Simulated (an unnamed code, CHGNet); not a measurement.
For PdS (P4₂/m, No. 84), the machine-learned potential CHGNet 0.3.0 (trained on PBE and PBE+U data) gives:

```
Quantity                          Value
------------------------------  -------
equilibrium lattice constant a  6.493 Å
c axis length                   6.730 Å
```

Task: What does LDA (PAW; the unnamed code) give for the same quantities?

Result: 
- lattice constant a: 6.350 Å (shrinks by 2.2 %)
- lattice parameter c: 6.531 Å (shrinks by 3.0 %)

Changes are worked out from the printed values.

Unless a cell is named, each level is at its own relaxed cell (CHGNet 0.3.0 17.73, LDA 16.46 Å³/atom).

The unnamed code's density-functional and Hartree–Fock values are scalar-relativistic unless marked +SOC, with PAW data made under PBE.
